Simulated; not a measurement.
Input for the program: R-SVWN5/def2-TZVPPD on CHN (SMILES C#N). Files ending in .json are basis or fitting sets from the Basis Set Exchange.

Input:
```yaml
crystal:
  periodic: [false, false, false]
  atoms:
    - {symbol: C, position_ang: [-0.43984196, -0.08430315, -0.45793347]}
    - {symbol: N, position_ang: [-0.26343036, -0.21408534, 0.66507120]}
    - {symbol: H, position_ang: [-0.60444194, 0.03680709, -1.50541032]}
basis:
  gaussian:
    orbitals: def2-TZVPPD.json
hamiltonian:
  xc: {name: SVWN5}
scf: {lower_state_search: off}
```

The log:

```
WARN dft: RAYON_NUM_THREADS=2 ignored (pool sized by the plan → 2); use --threads N
Functional definition: SVWN5
these checks for a lower state are left out or cut short: stability, starts, cluster_reference, orbital_swaps, neighbouring_geometries, increment
integrals: 0.01 GiB planned
412 factors; their error is unknown
mean field: 0.16 GiB planned
mean field evaluation 1: about -2516.4356 eV, gradient 4.8e1 eV
mean field evaluation 2: about -2501.2181 eV, gradient 9.0e1 eV
mean field evaluation 4: about -2521.1895 eV, gradient 3.9e0 eV
mean field evaluation 8: about -2521.2215 eV, gradient 5.2e-2 eV
mean field -2521.22149979 eV, -92.6531811719 hartree, gradient 5.1e-6 eV, S^2 0.000000; 0 other end points of the search recorded, 0 dependent functions left out
reference -2521.22152685 eV, -92.6531821663 hartree; 7, 7 occupied and 84, 84 virtual orbitals, 412 factors
Total energy: -2521.22152685 eV, -92.6531821663 hartree
Checks for a lower state left out: stability, starts, cluster_reference, orbital_swaps, neighbouring_geometries, increment
```

The calculation finished and met its thresholds.

Cost: about 0.3 core-seconds (a rough figure).
